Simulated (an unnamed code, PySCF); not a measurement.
Process, species as SMILES: FOF + H+ → F[OH+]F
Structures are relaxed separately at B3LYP-D3(BJ)/def2-TZVP in the unnamed code. Unstable Hartree-Fock reference: FOF.

Wanted: proton affinity (enthalpy at 298 K, with B3LYP-D3(BJ) rigid-rotor harmonic-oscillator terms from PySCF), positive where the reaction releases energy, in kcal/mol. Cores are frozen in the correlated levels unless marked. No spin-orbit coupling. No relativistic terms. Basis-set limits of correlation are two-point, X^-3; Hartree-Fock from the larger set.

```tsv
level	program	proton affinity (kcal/mol)
HF/6-31G	unnamed code	89.4
HF/cc-pVDZ	unnamed code	103.4
PBE-D4/def2-TZVPD	unnamed code + dftd4	108.1
BLYP-D3(BJ)/def2-TZVPD	unnamed code + dftd3	106.2
BP86-D3(BJ)/def2-TZVPD	PySCF + dftd3	108.8
B3LYP-D3(BJ)/def2-TZVPD	unnamed code + dftd3	105.6
PBE0-D4/def2-TZVPD	unnamed code + dftd4	107.6
MN15/def2-TZVPD	PySCF	105.4
LC-wPBE/def2-TZVPD	unnamed code	106.8
B2PLYP-D4/def2-TZVPD	unnamed code + dftd4	104.5
MP2/STO-3G	unnamed code	171.2
SCS-MP2/cc-pVDZ	unnamed code	108.2
CCSD/CBS(cc-pVTZ,cc-pVQZ)	unnamed code	108.1
CCSD(T)/cc-pVQZ	unnamed code	109.3
CCSD(T)/CBS(cc-pVTZ,cc-pVQZ)	unnamed code	107.7
```
